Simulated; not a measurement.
Input (wB97X/def2-TZVPD):

Input:
```yaml
crystal:
  periodic: [false, false, false]
  atoms:
    - {symbol: Si, position_ang: [0.13481390, -0.00182868, 0.00000152]}
    - {symbol: H, position_ang: [-0.95884006, -1.10354087, 0.01036727]}
    - {symbol: H, position_ang: [-0.92855461, 1.12914243, -0.01038861]}
basis:
  gaussian:
    orbitals: def2-TZVPD
hamiltonian:
  xc: {name: wB97X}
```

Output:

```
WARN dft: RAYON_NUM_THREADS=1 ignored (pool sized by the plan → 1); use --threads N
Functional definition: wB97X
integrals: 0.02 GiB planned
386 factors; their error is unknown
integrals: 0.05 GiB planned
142 factors; integrals over basis functions are off by at most 1.8e-5 eV
mean field: 0.15 GiB planned
mean field evaluation 1: about -7907.5667 eV, gradient 6.8e0 eV
mean field evaluation 2: about -7907.7670 eV, gradient 1.7e0 eV
mean field evaluation 4: about -7907.7835 eV, gradient 1.8e-1 eV
mean field evaluation 8: about -7907.7846 eV, gradient 1.6e-2 eV
mean field -7907.78458766 eV, -290.6057235076 hartree, gradient 2.1e-5 eV, S^2 0.000000; 0 other end points of the search recorded, 0 dependent functions left out
reference -7907.78456284 eV, -290.6057225955 hartree; 8, 8 occupied and 53, 53 virtual orbitals, 386 factors
Total energy: -7907.78456284 eV, -290.6057225955 hartree
```
